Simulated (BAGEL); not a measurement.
**One shape, several levels: CH3F (SMILES CF)**

We compute a comparison of 3 runs (HF/STO-3G, HF/3-21G, HF/6-31G*) of CH3F. 

The calculation is run with BAGEL 1.2.2.

19 further runs of the same task are left out: 6 that didn't finish, 13 set aside as unsound or not needed.

## Step 1: The molecule

CH3F has 5 atoms, charge 0, and is taken as a singlet. As SMILES, `CF`. The C1–H4 distance was set to 1.420 Å, away from the relaxed value.

Bond lengths: C1–F2 1.376 Å, C1–H3 1.092 Å, C1–H5 1.092 Å. Angles: F2–C1–H3 109.1°, F2–C1–H5 109.1°, H3–C1–H5 109.9°. A long bond or contact: C1–H4 1.420 Å.

## Step 2: A single-point energy at HF/STO-3G (density fitting with qzvpp-jkfit) (run 1)

The input, input.json:

```json
{ "bagel" : [

{
  "title" : "molecule",
  "basis" : "sto-3g",
  "df_basis" : "qzvpp-jkfit",
  "angstrom" : true,
  "geometry" : [
    { "atom" : "C", "xyz" : [      -0.034471,      -0.196017,       0.241726 ] },
    { "atom" : "F", "xyz" : [       1.110329,      -0.939417,       0.065326 ] },
    { "atom" : "H", "xyz" : [      -0.902471,      -0.855817,       0.175926 ] },
    { "atom" : "H", "xyz" : [      -0.104800,       0.796000,      -0.772000 ] },
    { "atom" : "H", "xyz" : [      -0.003571,       0.279583,       1.224626 ] }
  ]
},

{
  "title" : "hf"
},

{
  "title" : "print",
  "file" : "orbitals.molden",
  "orbitals" : true
}

]}
```

Command:

```bash
$ BAGEL_NUM_THREADS=1 BAGEL input.json > input.out
```

The program printed:

```text
* using 1 threads per process

  ===============================================================
  ===============================================================

  *** Geometry ***

  { "atom" : "C", "xyz" : [     -0.065141,     -0.370418,      0.456796 ] },
  { "atom" : "F", "xyz" : [      2.098218,     -1.775241,      0.123448 ] },
  { "atom" : "H", "xyz" : [     -1.705423,     -1.617260,      0.332452 ] },
  { "atom" : "H", "xyz" : [     -0.198043,      1.504222,     -1.458869 ] },
  { "atom" : "H", "xyz" : [     -0.006748,      0.528335,      2.314208 ] },

  Number of auxiliary basis functions:      206

  Since a DF basis is specified, we compute 2- and 3-index integrals:
    o Being stored without compression. Storage requirement is 0.000 GB

  Number of basis functions:       13
  Number of electrons      :       18

    * METHOD: MOLECULE                             0.03

  *** RHF ***

  === Nuclear Repulsion ===
    36.4314376550

      * DIIS with orbital gradients will be used.

  === RHF iteration (sto-3g) ===
      0       -137.05278593          0.03364148           0.00
      1       -137.10941945          0.00905975           0.00
      2       -137.11357100          0.00210255           0.00
      3       -137.11398814          0.00028212           0.00
      4       -137.11399649          0.00005098           0.00
      5       -137.11399671          0.00000263           0.00
      6       -137.11399671          0.00000082           0.00
      7       -137.11399671          0.00000024           0.00
      8       -137.11399671          0.00000002           0.00
      9       -137.11399671          0.00000000           0.00
    * SCF iteration converged.

    * Permanent dipole moment:
           (    0.362030,    -0.195464,    -0.098678) a.u.

    * METHOD: HF                                   0.04

    * METHOD: PRINT                                0.00

  ===============================================================
```

Wall time 0.24 s (1 thread of AMD EPYC 7B13 (Zen 3), shared host).

## Step 3: The energy at HF/3-21G (density fitting with qzvpp-jkfit) (run 2)

The input, input.json:

```json
{ "bagel": [

{
  "title": "molecule",
  "basis": "3-21g",
  "df_basis": "qzvpp-jkfit",
  "angstrom": true,
  "geometry": [
    { "atom": "C", "xyz": [   -0.034471,   -0.196017,    0.241726 ] },
    { "atom": "F", "xyz": [    1.110329,   -0.939417,    0.065326 ] },
    { "atom": "H", "xyz": [   -0.902471,   -0.855817,    0.175926 ] },
    { "atom": "H", "xyz": [   -0.104800,    0.796000,   -0.772000 ] },
    { "atom": "H", "xyz": [   -0.003571,    0.279583,    1.224626 ] }
  ]
},
{
  "title": "hf"
},
{
  "title": "print",
  "file": "orbitals.molden",
  "orbitals": true
}

]}
```

Command:

```bash
$ BAGEL_NUM_THREADS=1 BAGEL input.json > input.out
```

The program printed:

```text
* using 1 threads per process

  ===============================================================
  ===============================================================

  *** Geometry ***

  { "atom" : "C", "xyz" : [     -0.065141,     -0.370418,      0.456796 ] },
  { "atom" : "F", "xyz" : [      2.098218,     -1.775241,      0.123448 ] },
  { "atom" : "H", "xyz" : [     -1.705423,     -1.617260,      0.332452 ] },
  { "atom" : "H", "xyz" : [     -0.198043,      1.504222,     -1.458869 ] },
  { "atom" : "H", "xyz" : [     -0.006748,      0.528335,      2.314208 ] },

  Number of auxiliary basis functions:      206

  Since a DF basis is specified, we compute 2- and 3-index integrals:
    o Being stored without compression. Storage requirement is 0.001 GB

  Number of basis functions:       24
  Number of electrons      :       18

    * METHOD: MOLECULE                             0.03

  *** RHF ***

  === Nuclear Repulsion ===
    36.4314376550

      * DIIS with orbital gradients will be used.

  === RHF iteration (3-21g) ===
      0       -138.17918827          0.03580116           0.00
      1       -138.22412007          0.01927963           0.00
      2       -138.23795757          0.00257440           0.00
      3       -138.23842998          0.00051739           0.00
      4       -138.23845416          0.00017276           0.00
      5       -138.23845689          0.00002766           0.00
      6       -138.23845697          0.00000528           0.00
      7       -138.23845697          0.00000053           0.00
      8       -138.23845697          0.00000009           0.00
      9       -138.23845697          0.00000002           0.00
     10       -138.23845697          0.00000001           0.00
    * SCF iteration converged.

    * Permanent dipole moment:
           (    0.714999,    -0.365315,    -0.217319) a.u.

    * METHOD: HF                                   0.05

    * METHOD: PRINT                                0.00

  ===============================================================
```

Wall time 0.26 s (1 thread of AMD EPYC 7B13 (Zen 3), shared host).

## Step 4: A single-point energy at HF/6-31G(d) (density fitting with qzvpp-jkfit, spherical functions) (run 3)

The input, input.json:

```json
{ "bagel" : [

{
  "title" : "molecule",
  "basis" : "6-31gs.json",
  "df_basis" : "qzvpp-jkfit",
  "angstrom" : true,
  "geometry" : [
    { "atom" : "C", "xyz" : [      -0.034471,      -0.196017,       0.241726 ] },
    { "atom" : "F", "xyz" : [       1.110329,      -0.939417,       0.065326 ] },
    { "atom" : "H", "xyz" : [      -0.902471,      -0.855817,       0.175926 ] },
    { "atom" : "H", "xyz" : [      -0.104800,       0.796000,      -0.772000 ] },
    { "atom" : "H", "xyz" : [      -0.003571,       0.279583,       1.224626 ] }
  ]
},

{ "title" : "hf", "charge" : 0 },

{ "title" : "print", "file" : "orbitals.molden", "orbitals" : true }

]}
```

The basis set 6-31G* is read from a file made from the Basis Set Exchange's data (not shown).

Command:

```bash
$ BAGEL_NUM_THREADS=1 BAGEL input.json > input.out
```

The program printed:

```text
* using 1 threads per process

  ===============================================================
  ===============================================================

  *** Geometry ***

  { "atom" : "C", "xyz" : [     -0.065141,     -0.370418,      0.456796 ] },
  { "atom" : "F", "xyz" : [      2.098218,     -1.775241,      0.123448 ] },
  { "atom" : "H", "xyz" : [     -1.705423,     -1.617260,      0.332452 ] },
  { "atom" : "H", "xyz" : [     -0.198043,      1.504222,     -1.458869 ] },
  { "atom" : "H", "xyz" : [     -0.006748,      0.528335,      2.314208 ] },

  Number of auxiliary basis functions:      206

  Since a DF basis is specified, we compute 2- and 3-index integrals:
    o Being stored without compression. Storage requirement is 0.002 GB

  Number of basis functions:       34
  Number of electrons      :       18

    * METHOD: MOLECULE                             0.03

  *** RHF ***

  === Nuclear Repulsion ===
    36.4314376550

      * DIIS with orbital gradients will be used.

  === RHF iteration (6-31gs.json) ===
      0       -138.90312652          0.03038624           0.00
      1       -138.96300012          0.01738741           0.00
      2       -138.98790324          0.00248590           0.00
      3       -138.98857958          0.00046978           0.00
      4       -138.98860727          0.00015561           0.00
      5       -138.98861161          0.00003490           0.00
      6       -138.98861187          0.00000525           0.00
      7       -138.98861188          0.00000080           0.00
      8       -138.98861188          0.00000024           0.00
      9       -138.98861188          0.00000010           0.00
     10       -138.98861188          0.00000001           0.00
     11       -138.98861188          0.00000000           0.00
    * SCF iteration converged.

    * Permanent dipole moment:
           (    0.646747,    -0.312265,    -0.216250) a.u.

    * METHOD: HF                                   0.06

    * METHOD: PRINT                                0.01

  ===============================================================
```

Run time: 0.34 s. Hardware: 1 thread of AMD EPYC 7B13 (Zen 3), shared host.

## Step 5: The series

| run | level | energy (Eh) | dipole moment (D) | HOMO energy (eV) | LUMO energy (eV) | wall time |
| --- | --- | --- | --- | --- | --- | --- |
| 1 | HF/STO-3G (density fitting with qzvpp-jkfit) | -137.113997 | 1.08 | -10.43 | 11.65 | 0.24 s |
| 2 | HF/3-21G (density fitting with qzvpp-jkfit) | -138.238457 | 2.11 | -12.69 | 5.74 | 0.26 s |
| 3 | HF/6-31G* (density fitting with qzvpp-jkfit, spherical functions) | -138.988612 | 1.91 | -12.84 | 5.37 | 0.34 s |

## Step 6: Outcome

| quantity | value |
| --- | --- |
| run 3: total energy | -138.98861 Eh |
| run 3: dipole moment | 1.91 D |
| run 3: HOMO energy | -12.84 eV |
| run 3: LUMO energy | 5.37 eV |
| run 3: HOMO–LUMO gap | 18.21 eV |

What this shows: The dipole moment (its size) runs from 1.08 D (HF/STO-3G) to 2.11 D (HF/3-21G). The HOMO–LUMO gap runs from 18.21 eV (HF/6-31G*) to 22.08 eV (HF/STO-3G). In run 1 the basis is minimal, so the values are rough. All runs together took 0.84 s, the longest 0.34 s.
